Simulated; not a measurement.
# C5H12: energies up the ladder, part 2 of 2

The task, for C5H12: energies up the ladder.

Gaussian bases. Earlier steps stand in the parts before.

**8. Single point, B3LYP-D4/def2-TZVPP**

Contents of input.yaml:

```yaml
crystal:
  periodic: [false, false, false]
  atoms:
    - { symbol: C, position_ang: [-2.52261268, -0.00756764, 0.41182238] }
    - { symbol: C, position_ang: [-1.28780097, -0.00217885, -0.4723014] }
    - { symbol: C, position_ang: [0.01031307, -0.00095836, 0.31772969] }
    - { symbol: C, position_ang: [1.25386571, 0.00462843, -0.55565248] }
    - { symbol: C, position_ang: [2.543961, 0.00578971, 0.24566939] }
    - { symbol: H, position_ang: [-2.54110374, -0.8909957, 1.05639899] }
    - { symbol: H, position_ang: [-3.44168306, -0.00831897, -0.17872016] }
    - { symbol: H, position_ang: [-2.54548513, 0.87238467, 1.0609964] }
    - { symbol: H, position_ang: [-1.30984569, 0.874615, -1.13006553] }
    - { symbol: H, position_ang: [-1.3054444, -0.87566156, -1.13458765] }
    - { symbol: H, position_ang: [0.02974329, 0.87295507, 0.98159474] }
    - { symbol: H, position_ang: [0.03427824, -0.87834162, 0.97685432] }
    - { symbol: H, position_ang: [1.22815142, 0.88150025, -1.2131782] }
    - { symbol: H, position_ang: [1.23267868, -0.86877535, -1.21794013] }
    - { symbol: H, position_ang: [3.42235692, 0.00993451, -0.40381871] }
    - { symbol: H, position_ang: [2.60931874, -0.8775392, 0.88732645] }
    - { symbol: H, position_ang: [2.60465859, 0.88583959, 0.89227191] }
basis:
  gaussian: { orbitals: def2-TZVPP }
hamiltonian:
  xc: { name: B3LYP }
  dispersion: d4
```

Run with:

```
$ dft run input.yaml --threads 4 --pin off --max-ram 10240MiB --backend cpu --events-out ev --progress --plain --runs-dir out
```

Log:

```text
Warning: RAYON_NUM_THREADS=4 ignored (pool sized by the plan → 4); use --threads N
Engine: dft, x86_64-unknown-linux-gnu
Functional definition: B3LYP
  parameter a0 = 0.2
  parameter ax = 0.72
  parameter ac = 0.81
  exchange = (1 - a0 - ax)*slater_x + ax*b88_x + a0*exact_x
  correlation = (1 - ac)*vwn_rpa_c + ac*lyp_c
1608 factors; their error is unknown
mean field evaluation 1: about -5367.5023 eV, gradient 8.3e1 eV
mean field evaluation 2: about -5354.9722 eV, gradient 1.1e2 eV
mean field evaluation 4: about -5383.8262 eV, gradient 4.9e0 eV
mean field evaluation 8: about -5383.8870 eV, gradient 3.8e-2 eV
mean field evaluation 16: about -5383.8495 eV, gradient 6.2e-5 eV
mean field -5383.84946163 eV, -197.8528184107 hartree, gradient 6.2e-5 eV, S^2 0.000000; 0 other end points of the search recorded, 0 dependent functions left out
reference -5383.84979417 eV, -197.8528306313 hartree; 21, 21 occupied and 302, 302 virtual orbitals, 1608 factors
Total energy: -5384.30195005 eV, -197.8694470536 hartree
```

Run time: 8.5 s. Hardware: 4 threads of AMD EPYC (Zen 3), shared host; peak memory 0.67 GiB.

**9. Single point, wB97M-V/def2-TZVPP**

input.yaml: that of step 8 with these lines changed.

```diff
@@ -23,3 +23,2 @@
 hamiltonian:
-  xc: { name: B3LYP }
-  dispersion: d4
+  xc: { name: wB97M-V }
```

Run with:

```
$ dft run input.yaml --threads 4 --pin off --max-ram 10240MiB --backend cpu --events-out ev --progress --plain --runs-dir out
```

Log, cut to the lines that bear on the results:

```text
Warning: RAYON_NUM_THREADS=4 ignored (pool sized by the plan → 4); use --threads N
[...]
Functional definition: wB97M-V
[...]
  gx(w, u) = 1 - cx + cx01*u + cx10*w
  gss(w, u) = css00 + css04*u^4 + css10*w + css20*w^2 + css43*w^4*u^3
  gos(w, u) = cos00 + cos10*w + (cos20 + cos21*u)*w^2 + (cos60 + cos61*u)*w^6
[...]
      + integral(e_c_pw_mod_opposite_spin*gos(b97_w_opposite, b97_u_opposite)) + vv10(b, c)
1608 factors; their error is unknown
447 factors; integrals over basis functions are off by at most 9.1e-6 eV
[...]
mean field -5379.96076613 eV, -197.7099114869 hartree, gradient 1.9e-5 eV, S^2 0.000000; 0 other end points of the search recorded, 0 dependent functions left out
reference -5379.96082269 eV, -197.7099135654 hartree; 21, 21 occupied and 302, 302 virtual orbitals, 1608 factors
Total energy: -5379.96082269 eV, -197.7099135654 hartree
```

It took 20 s on 4 threads of AMD EPYC (Zen 3), shared host; peak memory 0.92 GiB.

**10. Single point, B2PLYP/def2-TZVPP**

input.yaml: that of step 9 with these lines changed.

```diff
@@ -23,2 +23,2 @@
 hamiltonian:
-  xc: { name: wB97M-V }
+  xc: { name: B2PLYP }
```

Run with:

```
$ dft run input.yaml --threads 4 --pin off --max-ram 10240MiB --backend cpu --events-out ev --progress --plain --runs-dir out
```

Log, cut to the lines that bear on the results:

```text
Warning: RAYON_NUM_THREADS=4 ignored (pool sized by the plan → 4); use --threads N
[...]
Functional definition: B2PLYP
[...]
1850 factors; integrals over basis functions are off by at most 9.0e-4 eV
[...]
mean field -5370.17977285 eV, -197.3504666138 hartree, gradient 2.6e-6 eV, S^2 0.000000; 0 other end points of the search recorded, 0 dependent functions left out
5 core orbitals not correlated: weight in the atoms' cores, before any rotation towards them, 1.000 or more for the frozen orbitals, at most 0.000 for the correlated occupied ones
reference -5370.17998214 eV, -197.3504743047 hartree; 16, 16 occupied and 302, 302 virtual orbitals, 1850 factors
second order -29.16157923 eV of doubles, -0.00000000 eV of singles
Total energy: -5378.05360853 eV, -197.6398247377 hartree
```

Run time: 22 s. Hardware: 4 threads of AMD EPYC (Zen 3), shared host; peak memory 1 GiB.

**11. Single point, PBE0-D4/def2-TZVPP**

input.yaml: that of step 10 with these lines changed.

```diff
@@ -23,2 +23,3 @@
 hamiltonian:
-  xc: { name: B2PLYP }
+  xc: pbe0
+  dispersion: d4
```

Run with:

```
$ dft run input.yaml --threads 4 --pin off --max-ram 10240MiB --backend cpu --events-out ev --progress --plain --runs-dir out
```

Log:

```text
Warning: RAYON_NUM_THREADS=4 ignored (pool sized by the plan → 4); use --threads N
Engine: dft, x86_64-unknown-linux-gnu
Functional definition: PBE0
  parameter a = 0.25
  parameter kappa = 0.804
  parameter beta = 0.06672455060314922
  exchange = (1 - a)*pbe_x(kappa = kappa, mu = beta*pi^2/3) + a*exact_x
  correlation = pbe_c(beta = beta)
1608 factors; their error is unknown
mean field evaluation 1: about -5363.3818 eV, gradient 7.5e1 eV
mean field evaluation 2: about -5357.7403 eV, gradient 8.6e1 eV
mean field evaluation 4: about -5376.6587 eV, gradient 3.4e0 eV
mean field evaluation 8: about -5376.6633 eV, gradient 7.7e-2 eV
mean field -5376.66332415 eV, -197.5887327291 hartree, gradient 5.3e-5 eV, S^2 0.000000; 0 other end points of the search recorded, 0 dependent functions left out
reference -5376.66336253 eV, -197.5887341397 hartree; 21, 21 occupied and 302, 302 virtual orbitals, 1608 factors
Total energy: -5376.90320557 eV, -197.5975482087 hartree
```

Run time: 10 s. Hardware: 4 threads of AMD EPYC (Zen 3), shared host; peak memory 0.67 GiB.

**12. Single point, LDA/def2-TZVPP**

input.yaml: that of step 11 with these lines changed.

```diff
@@ -23,3 +23,2 @@
 hamiltonian:
-  xc: pbe0
-  dispersion: d4
+  xc: lda
```

Run with:

```
$ dft run input.yaml --threads 4 --pin off --max-ram 10240MiB --backend cpu --events-out ev --progress --plain --runs-dir out
```

Log:

```text
Warning: RAYON_NUM_THREADS=4 ignored (pool sized by the plan → 4); use --threads N
Engine: dft, x86_64-unknown-linux-gnu
Functional definition: SPW92
  exchange = slater_x
  correlation = pw_c
1608 factors; their error is unknown
mean field evaluation 1: about -5307.1408 eV, gradient 1.0e2 eV
mean field evaluation 2: about -5257.8952 eV, gradient 1.7e2 eV
mean field evaluation 4: about -5331.2067 eV, gradient 1.3e1 eV
mean field evaluation 8: about -5331.6069 eV, gradient 4.4e-1 eV
mean field evaluation 16: about -5331.5596 eV, gradient 6.0e-4 eV
mean field -5331.55955067 eV, -195.9311996262 hartree, gradient 4.4e-5 eV, S^2 0.000000; 0 other end points of the search recorded, 0 dependent functions left out
reference -5331.55959869 eV, -195.9312013911 hartree; 21, 21 occupied and 302, 302 virtual orbitals, 1608 factors
Total energy: -5331.55959869 eV, -195.9312013911 hartree
```

Run time: 5 s. Hardware: 4 threads of AMD EPYC (Zen 3), shared host; peak memory 0.43 GiB.

**13. Single point, PBE0-D4/def2-SVP**

input.yaml: that of step 12 with these lines changed.

```diff
@@ -21,4 +21,5 @@
 basis:
-  gaussian: { orbitals: def2-TZVPP }
+  gaussian: { orbitals: def2-SVP }
 hamiltonian:
-  xc: lda
+  xc: pbe0
+  dispersion: d4
```

Run with:

```
$ dft run input.yaml --threads 4 --pin off --max-ram 10240MiB --backend cpu --events-out ev --progress --plain --runs-dir out
```

Log:

```text
Warning: RAYON_NUM_THREADS=4 ignored (pool sized by the plan → 4); use --threads N
Engine: dft, x86_64-unknown-linux-gnu
Functional definition: PBE0
  parameter a = 0.25
  parameter kappa = 0.804
  parameter beta = 0.06672455060314922
  exchange = (1 - a)*pbe_x(kappa = kappa, mu = beta*pi^2/3) + a*exact_x
  correlation = pbe_c(beta = beta)
1486 factors; their error is unknown
mean field evaluation 1: about -5361.4055 eV, gradient 6.1e1 eV
mean field evaluation 2: about -5359.1282 eV, gradient 6.7e1 eV
mean field evaluation 4: about -5370.9006 eV, gradient 1.8e0 eV
mean field evaluation 8: about -5370.9105 eV, gradient 4.4e-2 eV
mean field evaluation 16: about -5370.8815 eV, gradient 2.4e-5 eV
mean field -5370.88149533 eV, -197.3762544392 hartree, gradient 2.4e-5 eV, S^2 0.000000; 0 other end points of the search recorded, 0 dependent functions left out
reference -5370.88152398 eV, -197.3762554921 hartree; 21, 21 occupied and 109, 109 virtual orbitals, 1486 factors
Total energy: -5371.12136702 eV, -197.3850695611 hartree
```

Wall time 3.4 s (4 threads of AMD EPYC (Zen 3), shared host); peak memory 0.23 GiB.

**14. Single point, PBE-D4/def2-SVP**

input.yaml: that of step 13 with these lines changed.

```diff
@@ -23,3 +23,3 @@
 hamiltonian:
-  xc: pbe0
+  xc: pbe
   dispersion: d4
```

Run with:

```
$ dft run input.yaml --threads 4 --pin off --max-ram 10240MiB --backend cpu --events-out ev --progress --plain --runs-dir out
```

Log:

```text
Warning: RAYON_NUM_THREADS=4 ignored (pool sized by the plan → 4); use --threads N
Engine: dft, x86_64-unknown-linux-gnu
Functional definition: PBE
  parameter kappa = 0.804
  parameter beta = 0.06672455060314922
  exchange = pbe_x(kappa = kappa, mu = beta*pi^2/3)
  correlation = pbe_c(beta = beta)
1486 factors; their error is unknown
mean field evaluation 1: about -5353.1744 eV, gradient 7.8e1 eV
mean field evaluation 2: about -5330.5583 eV, gradient 1.2e2 eV
mean field evaluation 4: about -5369.4770 eV, gradient 5.8e0 eV
mean field evaluation 8: about -5369.5596 eV, gradient 6.3e-2 eV
mean field evaluation 16: about -5369.4904 eV, gradient 1.4e-5 eV
mean field -5369.49041797 eV, -197.3251332889 hartree, gradient 1.4e-5 eV, S^2 0.000000; 0 other end points of the search recorded, 0 dependent functions left out
reference -5369.49045423 eV, -197.3251346216 hartree; 21, 21 occupied and 109, 109 virtual orbitals, 1486 factors
Total energy: -5369.77732873 eV, -197.3356770650 hartree
```

Run time: 2.6 s. Hardware: 4 threads of AMD EPYC (Zen 3), shared host; peak memory 0.17 GiB.

**15. Geometries side by side**

| level | C1–C2 (Å) | C2–C3 (Å) | C3–C4 (Å) | rotational constants (MHz) | dipole (D) | highest frequency (cm⁻¹) | CPU time |
| --- | --- | --- | --- | --- | --- | --- | --- |
| PBE0-D4/def2-TZVP | 1.5187 | 1.5196 | 1.5196 | 17177, 1960.5, 1860.2 | 0.09 | - | 3 min |
| PBE0-D4/def2-SVP | 1.5203 | 1.5225 | 1.5225 | 17117, 1943.9, 1845.8 | 0.05 | 3147 | 100 s |

Constants are for the commonest isotopes at the equilibrium geometry; times are CPU times of the relaxations.

**16. Total energies**

| level | energy (eV) | CPU time |
| --- | --- | --- |
| PBE-D4/def2-TZVPP | -5375.7514 | 23 s |
| r2SCAN-D4/def2-TZVPP | -5379.9750 | 36 s |
| B3LYP-D4/def2-TZVPP | -5384.3020 | 28 s |
| wB97M-V/def2-TZVPP | -5379.9608 | 71 s |
| B2PLYP/def2-TZVPP | -5378.0536 | 72 s |
| PBE0-D4/def2-TZVPP | -5376.9032 | 28 s |
| LDA/def2-TZVPP | -5331.5596 | 14 s |
| PBE0-D4/def2-SVP | -5371.1214 | 10 s |
| PBE-D4/def2-SVP | -5369.7773 | 8.8 s |

**17. Results**

What follows sums up all 2 parts.

```
                       quantity             value
      C1–C2 at PBE0-D4/def2-SVP           1.520 Å
      C2–C3 at PBE0-D4/def2-SVP           1.523 Å
      C3–C4 at PBE0-D4/def2-SVP           1.523 Å
frequencies at PBE0-D4/def2-SVP  112 to 3147 cm⁻¹
      energy at PBE-D4/def2-SVP      -5369.777 eV
```

The C1–C2 distance agrees within 0.002 Å over the levels. No mode is imaginary, so the geometry is a minimum. These totals serve in differences with atoms or fragments at the same level; alone they don't rank the methods.
